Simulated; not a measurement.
Input:

Input:
```yaml
crystal:
  periodic: [false, false, false]
  atoms:
    - {symbol: N, position_ang: [0.01661981, -0.02999986, 1.39162225]}
    - {symbol: C, position_ang: [-0.01543844, -0.07018388, -1.37864102]}
    - {symbol: C, position_ang: [-0.00321387, 1.11294563, 0.70125942]}
    - {symbol: C, position_ang: [0.01978865, -1.16819845, 0.66438837]}
    - {symbol: C, position_ang: [0.00495939, -1.32735553, -0.74026160]}
    - {symbol: C, position_ang: [-0.01980593, 1.14405432, -0.68702450]}
    - {symbol: H, position_ang: [-0.02881825, -0.01569131, -2.47237714]}
    - {symbol: H, position_ang: [-0.00590766, 2.03625053, 1.28067660]}
    - {symbol: H, position_ang: [0.03638505, -2.06029569, 1.29842183]}
    - {symbol: H, position_ang: [-0.03573655, 2.10216299, -1.20640101]}
basis:
  gaussian:
    orbitals: STO-3G
hamiltonian:
  xc: {name: PBE0}
total_charge: -1
```

Q: Which total energy does the run end on?

A: -244.14581 Eh (PBE0/STO-3G). The basis has 34 functions.

It need not be the lowest isomer of its formula. Whether it binds its extra electron was not tested at this geometry.
